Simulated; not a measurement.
Species: BF (charge 0, singlet). SMILES: [B]F
Geometry: optimised at B3LYP-D3(BJ)/def2-TZVP.

Parts of the frozen-core correlation energy in STO-3G (hartree). Frozen orbitals: 2; correlated occupied orbitals by spin: 5 and 5; virtual: 3 and 3. No spin-orbit coupling. No relativistic terms.

```csv
term,value
reference (HF),-122.35604
MP2 opposite-spin,-0.04842
MP2 same-spin,-0.01364
CCSD correlation,-0.07795
(T),-0.00687
FCI minus CCSD(T),-0.00038
T1 diagnostic,0.021
largest doubles amplitude,0.136
```
